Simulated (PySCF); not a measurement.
Input of a response calculation (the driver script's job line, then coordinates in Å):

```
{"job": {"kind": "uv", "xc": "PBE0", "basis": "def2-SVPD", "ip": true}, "charge": 0, "multiplicity": 1}
C      2.928861     0.123991     0.006031
C      1.618726     0.274224    -0.026870
C      0.354575     0.427871    -0.059272
C     -0.959084     0.573642    -0.091712
C     -1.950441    -0.541408    -0.002993
H      3.601381     0.985337    -0.064018
H      3.385880    -0.866243     0.103964
H     -1.361208     1.591357    -0.191473
H     -1.455773    -1.516669     0.096860
H     -2.621283    -0.397689     0.860591
H     -2.592424    -0.563635    -0.899598
```

Output (SCF cycles cut):

```
converged SCF energy = -193.6706835658

Static polarisability (au): isotropic 73.963, principal 41.703 48.430 131.756

Singlet excitations
state   eV       nm        f      main configurations
  1   4.1518    298.6   0.00000   H-1->L 0.99
  2   5.2591    235.8   0.47857   H->L 0.90
  3   5.5724    222.5   0.00001   H->L+1 0.90
  4   6.4939    190.9   0.00314   H->L+2 0.92
  5   6.9876    177.4   0.19001   H-1->L+2 0.49, H-1->L+1 0.46
  6   7.0815    175.1   0.01327   H->L+3 0.91
  7   7.4405    166.6   0.01356   H->L+4 0.95
  8   7.4522    166.4   0.22949   H-2->L 0.45, H-1->L+2 0.20, H-1->L+3 0.16
  9   7.4983    165.3   0.36978   H-2->L 0.45, H-1->L+1 0.21, H-1->L+2 0.18
 10   7.9086    156.8   0.00100   H-3->L 0.96

Triplet excitations (Tamm-Dancoff, eV): 2.6411 3.8172 4.8627 5.3160
Vertical ionisation energy (delta-SCF) = 8.6597 eV
Vertical electron affinity (delta-SCF) = -0.4775 eV
```

Level of theory: TDDFT PBE0/def2-SVPD, vertical, gas phase, core orbitals frozen in the response in PySCF 2.14.0, density-fitted response routines. Isolated species at its PBE0-D3(BJ)/def2-SVP geometry, gas phase.

Question: Give the energy of state 4 in hartree, cm⁻¹ and kJ/mol.

Answer: 0.23865 hartree, 52377 cm⁻¹, 626.6 kJ/mol.

Question: What share of the summed oscillator strength falls to the strongest level in this window?

Answer: State 2 at 236 nm: 0.4786 of 1.2988, or 37%.

Question: Give the mean polarisability in Å³.

Answer: 73.96 au × 0.148185 = 10.96 Å³.

Question: What is the polarisability anisotropy, √(½[(α1 − α2)² + (α2 − α3)² + (α3 − α1)²])?

Answer: 86.89 au.

Question: What transition dipole goes with state 2?

Answer: |μ|² = 3f / (2ΔE) = 3 × 0.4786 / (2 × 0.1933) = 3.714 au, so |μ| = 4.90 D.

Question: Write the structure that the coordinates describe.

Answer: 1,2,3-pentatriene, `C=C=C=CC` (C5H6), point group Cs.

H and L stand for HOMO and LUMO.

Hardware: an Arm Neoverse V1 with one thread, no GPU, on a shared host. Cost: 38 s of wall time.
